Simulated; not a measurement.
Input file:

```yaml
crystal:
  periodic: [false, false, false]
  atoms:
    - {symbol: Al, position_ang: [0.000000, -0.079269, 1.203465]}
    - {symbol: N, position_ang: [0.000000, 0.413422, -0.609656]}
    - {symbol: N, position_ang: [0.000000, -0.362251, -1.647435]}
    - {symbol: H, position_ang: [0.000000, 1.410865, -0.850200]}
basis:
  gaussian: {orbitals: STO-3G}
magnetization: {spin_polarized: false, initial_magnetization: 2}
hamiltonian: {xc: r2scan}
correlation: {method: fic_mrcisd_q, electrons: all, active_space: {window: {electrons: 4, orbitals: 4}}}
scf: {lower_state_search: off}
```

```sh
$ dft run in.yaml --threads 1 --pin off --events-out ev --progress --plain --max-ram 2393MiB
```

Problem. One thing in this input was set wrong on purpose, beside settings that are merely unusual. What is the gravest fault, and what does the program do?

Solution. Active space on a functional. How the run ends: refused.
```
Error: invalid value for `correlation.active_space`: it starts from restricted Hartree–Fock orbitals; set hamiltonian.xc: hf without magnetization.spin_polarized
```

The run behind this (4 atoms in its input) lasted 0.03 s of wall time on one thread of Intel Xeon at 2.5 GHz. The host was shared, so the time is rough. The program was a development build.
